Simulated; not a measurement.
Input file for the program: R-PBE/def2-TZVPPD on CH5N (SMILES CN) with ghost functions, monomers drawn apart or pushed together. Files ending in .json are basis or fitting sets from the Basis Set Exchange.

Input:
```yaml
crystal:
  periodic: [false, false, false]
  atoms:
    - {symbol: C, position_ang: [-0.10603693, 0.50417775, 6.03685074]}
    - {symbol: N, position_ang: [0.44351424, -0.76451535, 5.56231283]}
    - {symbol: H, position_ang: [-1.12389628, 0.61567302, 5.66054848]}
    - {symbol: H, position_ang: [0.48054593, 1.32510908, 5.62203401]}
    - {symbol: H, position_ang: [-0.13121091, 0.62047745, 7.12887582]}
    - {symbol: H, position_ang: [-0.09280898, -1.54795652, 5.91411739]}
    - {symbol: H, position_ang: [1.39777169, -0.88827083, 5.87729681]}
basis:
  gaussian:
    orbitals: def2-TZVPPD.json
    ghost_atoms:
      - {symbol: Cl, position_ang: [0.01282134, -0.03239786, 0.03733617]}
      - {symbol: H, position_ang: [-0.19402294, 0.39193643, -1.15764732]}
hamiltonian:
  xc: {name: PBE}
scf: {lower_state_search: off}
```

It printed:

```
WARN dft: RAYON_NUM_THREADS=1 ignored (pool sized by the plan → 1); use --threads N
Functional definition: PBE
these checks for a lower state are left out or cut short: stability, starts, cluster_reference, orbital_swaps, neighbouring_geometries, increment
integrals: 0.10 GiB planned
1023 factors; their error is unknown
mean field: 0.83 GiB planned
mean field evaluation 1: about -2595.8004 eV, gradient 6.9e1 eV
mean field evaluation 2: about -2564.3564 eV, gradient 1.3e2 eV
mean field evaluation 4: about -2605.7422 eV, gradient 1.2e1 eV
mean field evaluation 8: about -2606.0214 eV, gradient 2.0e-1 eV
mean field evaluation 16: about -2606.0003 eV, gradient 6.7e-5 eV
mean field -2606.00029492 eV, -95.7687444280 hartree, gradient 1.4e-6 eV, S^2 0.000000; 0 other end points of the search recorded, 0 dependent functions left out
reference -2606.00033858 eV, -95.7687460325 hartree; 9, 9 occupied and 218, 218 virtual orbitals, 1023 factors
Total energy: -2606.00033858 eV, -95.7687460325 hartree
Checks for a lower state left out: stability, starts, cluster_reference, orbital_swaps, neighbouring_geometries, increment
```

Self-consistency was reached.

Cost: roughly 2.6 core-seconds.
